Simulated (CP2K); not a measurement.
# UHF/3-21G run of CF3 (trifluoromethyl radical)

What is the vertical ionisation energy of CF3 (trifluoromethyl radical) at UHF/3-21G? 

The results are computed with CP2K 2026.2.

### Step 1. Starting point

CF3: 4 atoms, total charge 0, spin state doublet. As SMILES, `F[C](F)F`. Geometry: relaxed at PBE0-D4/def2-TZVP.

Bond lengths: F1–C2 1.313 Å, C2–F3 1.313 Å, C2–F4 1.313 Å. Angles: F1–C2–F3 111.4°, F1–C2–F4 111.4°, F3–C2–F4 111.4°.

### Step 2. The energy at UHF/3-21G

molecule.inp

```
&GLOBAL
  PROJECT molecule
  RUN_TYPE ENERGY
  PRINT_LEVEL MEDIUM
&END GLOBAL
&FORCE_EVAL
  METHOD Quickstep
  &DFT
    BASIS_SET_FILE_NAME ./3_21g.basis
    POTENTIAL_FILE_NAME POTENTIAL
    MULTIPLICITY 2
    SPIN_POLARIZED T
    &QS
      METHOD GAPW
      EPS_DEFAULT 1.0E-10
    &END QS
    &MGRID
      CUTOFF 280
      REL_CUTOFF 50
      NGRIDS 4
    &END MGRID
    &POISSON
      PERIODIC NONE
      POISSON_SOLVER MULTIPOLE
    &END POISSON
    &SCF
      SCF_GUESS ATOMIC
      EPS_SCF 1.0E-06
      MAX_SCF 30
      &OT
        MINIMIZER DIIS
        PRECONDITIONER FULL_SINGLE_INVERSE
      &END OT
      &OUTER_SCF
        EPS_SCF 1.0E-06
        MAX_SCF 8
      &END OUTER_SCF
    &END SCF
    &XC
      &XC_FUNCTIONAL NONE
      &END XC_FUNCTIONAL
      &HF
        FRACTION 1
        &SCREENING
          EPS_SCHWARZ 1.0E-10
        &END SCREENING
        &MEMORY
          MAX_MEMORY 1050
        &END MEMORY
      &END HF
    &END XC
    &PRINT
      &MOMENTS
        PERIODIC F
        REFERENCE COM
        MAX_MOMENT 1
      &END MOMENTS
      &MO_CUBES
        NLUMO 5
        NHOMO -1
        WRITE_CUBE F
      &END MO_CUBES
      &LOWDIN ON
      &END LOWDIN
      &HIRSHFELD OFF
      &END HIRSHFELD
    &END PRINT
  &END DFT
  &SUBSYS
    &CELL
      ABC 8.9 9.1 7.6
      PERIODIC NONE
    &END CELL
    &COORD
      F      3.506800     4.557600     4.076050
      C      4.694800     4.473200     3.523950
      F      5.393200     3.487800     4.037950
      F      5.342400     5.612200     3.604750
    &END COORD
    &KIND F
      BASIS_SET 3-21G
      POTENTIAL ALL
      LEBEDEV_GRID 194
      RADIAL_GRID 100
    &END KIND
    &KIND C
      BASIS_SET 3-21G
      POTENTIAL ALL
      LEBEDEV_GRID 194
      RADIAL_GRID 100
    &END KIND
  &END SUBSYS
&END FORCE_EVAL
```

Started as:

```sh
$ OMP_NUM_THREADS=1 cp2k.psmp molecule.inp > molecule.out
```

Output:

```text
CP2K| version string:                                       CP2K version 2026.2
[...]
 GLOBAL| Method name                                                        CP2K
[...]
 GLOBAL| Run type                                                         ENERGY
[...]
 DFT| Spin unrestricted (spin-polarized) Kohn-Sham calculation               UKS
 DFT| Multiplicity                                                             2
[...]
 DFT| Charge                                                                   0
[...]
 QS| Method:                                                                GAPW
[...]
 QS| Density cutoff [a.u.]:                                                140.0
[...]
 QS| Relative density cutoff [a.u.]:                                        25.0
[...]
                             - Atoms:                                          4
[...]
                             - Spherical basis functions:                     36
[...]
 Number of electrons:                                                         17
[...]
     1 OT DIIS     0.80E-01    0.4     0.47531164      -316.6852775663 -3.17E+02
[...]
    10 OT DIIS     0.80E-01    0.2     0.00000070      -334.3132133136 -1.32E-10
  *** SCF run converged in    10 steps ***
[...]
  Overlap energy of the core charge distribution:               0.00000010947164
  Self energy of the core charge distribution:               -342.80291567344574
  Core Hamiltonian energy:                                    -20.11088713410742
  Hartree energy:                                              50.82875671880808
  Exchange-correlation energy:                                  0.00000000000000
  Hartree-Fock Exchange energy:                               -35.37722494598103
[...]
                     Mulliken Population Analysis
 #  Atom  Element  Kind  Atomic population (alpha,beta) Net charge  Spin moment
       1     F        1         4.714378     4.669164    -0.383541     0.045214
       2     C        2         2.856858     1.992538     1.150604     0.864319
       3     F        1         4.714336     4.669111    -0.383448     0.045225
       4     F        1         4.714428     4.669186    -0.383614     0.045242
 # Total charge and spin       17.000000    16.000000     0.000000     1.000000
[...]
  Dipole moment [Debye]
    X= -0.1027841E+00 Y= -0.1564724E+00 Z= -0.7458752E+00  Total=      0.7690111
[...]
 HOMO - LUMO gap [eV] :   20.954612
 ENERGY| Total FORCE_EVAL ( QS ) energy [hartree]           -334.313213313558776
[...]
```

It took 34 s on 1 thread of Arm Neoverse V1, shared host; peak memory 0.38 GiB.

### Step 3. The singlet cation at the same level

molecule.xyz

```xyz
4

F     -1.227500     0.024900     0.265400
C     -0.039500    -0.059500    -0.286700
F      0.658900    -1.044900     0.227300
F      0.608100     1.079500    -0.205900
```

job.inp

```
&GLOBAL
  PROJECT job
  RUN_TYPE ENERGY
  PRINT_LEVEL MEDIUM
&END GLOBAL

&FORCE_EVAL
  METHOD Quickstep
  &DFT
    BASIS_SET_FILE_NAME ./3_21g.basis
    POTENTIAL_FILE_NAME POTENTIAL
    CHARGE 1
    MULTIPLICITY 1
    &QS
      METHOD GAPW
      EPS_DEFAULT 1.0E-10
    &END QS
    # plane-wave cutoff in Ry
    &MGRID
      CUTOFF 280
      REL_CUTOFF 50
      NGRIDS 4
    &END MGRID
    &POISSON
      PERIODIC NONE
      POISSON_SOLVER MULTIPOLE
    &END POISSON
    # self-consistent field
    &SCF
      SCF_GUESS ATOMIC
      EPS_SCF 1.0E-06
      MAX_SCF 50
      &OT ON
        MINIMIZER CG
        PRECONDITIONER FULL_SINGLE_INVERSE
      &END OT
      &OUTER_SCF
        EPS_SCF 1.0E-06
        MAX_SCF 10
      &END OUTER_SCF
    &END SCF
    &XC
      &XC_FUNCTIONAL NONE
      &END XC_FUNCTIONAL
      &HF
        FRACTION 1
        &SCREENING
          EPS_SCHWARZ 1.0E-10
          SCREEN_ON_INITIAL_P F
        &END SCREENING
        &INTERACTION_POTENTIAL
          POTENTIAL_TYPE COULOMB
        &END INTERACTION_POTENTIAL
        &MEMORY
          MAX_MEMORY 1050
        &END MEMORY
      &END HF
    &END XC
    &PRINT
      &MOMENTS
        PERIODIC F
        REFERENCE COM
        MAX_MOMENT 1
      &END MOMENTS
      &MO_CUBES
        NLUMO 1
        NHOMO -1
        WRITE_CUBE F
      &END MO_CUBES
      &LOWDIN ON
      &END LOWDIN
      &HIRSHFELD OFF
      &END HIRSHFELD
      &MO_MOLDEN ON
        NDIGITS 8
        NLUMO 1
      &END MO_MOLDEN
    &END PRINT
  &END DFT
  &SUBSYS
    # box in angstrom
    &CELL
      ABC [angstrom] 8.9 9.1 7.6
      PERIODIC NONE
    &END CELL
    &TOPOLOGY
      COORD_FILE_NAME molecule.xyz
      COORD_FILE_FORMAT XYZ
      &CENTER_COORDINATES
      &END CENTER_COORDINATES
    &END TOPOLOGY
    &KIND F
      BASIS_SET 3-21G
      POTENTIAL ALL
      LEBEDEV_GRID 194
      RADIAL_GRID 100
    &END KIND
    &KIND C
      BASIS_SET 3-21G
      POTENTIAL ALL
      LEBEDEV_GRID 194
      RADIAL_GRID 100
    &END KIND
  &END SUBSYS
&END FORCE_EVAL
```

Started as:

```sh
$ OMP_NUM_THREADS=1 cp2k.psmp -i job.inp > job.out 2>&1
```

Output:

```text
CP2K| version string:                                       CP2K version 2026.2
[...]
 GLOBAL| Method name                                                        CP2K
[...]
 GLOBAL| Run type                                                         ENERGY
[...]
 DFT| Spin restricted Kohn-Sham (RKS) calculation                            RKS
 DFT| Multiplicity                                                             1
[...]
 DFT| Charge                                                                   1
[...]
 QS| Method:                                                                GAPW
[...]
 QS| Density cutoff [a.u.]:                                                140.0
[...]
 QS| Relative density cutoff [a.u.]:                                        25.0
[...]
                             - Atoms:                                          4
[...]
                             - Spherical basis functions:                     36
[...]
 Number of electrons:                                                         32
[...]
     1 OT CG       0.80E-01    0.3     0.99567812      -315.3001657526 -3.15E+02
[...]
    27 OT CG       0.24E-01    0.1     0.00000082      -333.8851646306 -1.85E-11
  *** SCF run converged in    27 steps ***
[...]
  Overlap energy of the core charge distribution:               0.00000010947164
  Self energy of the core charge distribution:               -342.80291567344574
  Core Hamiltonian energy:                                    -21.46475560975927
  Hartree energy:                                              51.93607747806887
  Exchange-correlation energy:                                  0.00000000000000
  Hartree-Fock Exchange energy:                               -34.74128468999895
[...]
                     Mulliken Population Analysis
 #  Atom  Element  Kind  Atomic population                           Net charge
       1     F        1          9.176982                             -0.176982
       2     C        2          4.469430                              1.530570
       3     F        1          9.176940                             -0.176940
       4     F        1          9.176648                             -0.176648
 # Total charge                             32.000000                  1.000000
[...]
  Dipole moment [Debye]
    X= -0.3004516E+00 Y= -0.4523207E+00 Z= -0.2182324E+01  Total=      2.2488675
[...]
 HOMO - LUMO gap [eV] :   17.514467
 ENERGY| Total FORCE_EVAL ( QS ) energy [hartree]           -333.885164630553675
[...]
```

Run time: 19 s. Hardware: 1 thread of Arm Neoverse V1, shared host; peak memory 0.37 GiB.

### Step 4. Outcome

At UHF/3-21G:

```
                                          quantity          value
                         doublet CF3: total energy  -334.31321 Eh
                        doublet CF3: dipole moment         0.77 D
   doublet CF3: HOMO energy (highest over α and β)      -12.78 eV
    doublet CF3: LUMO energy (lowest over α and β)        3.04 eV
                                 doublet CF3: ⟨S²⟩          0.754
                      singlet cation: total energy  -333.88516 Eh
                       singlet cation: HOMO energy      -27.83 eV
                       singlet cation: LUMO energy      -10.32 eV
                     singlet cation: HOMO–LUMO gap       17.51 eV
vertical ionisation energy (to the singlet cation)      11.648 eV
```

In words: Removing an electron at fixed nuclei costs 11.65 eV (269 kcal/mol). 
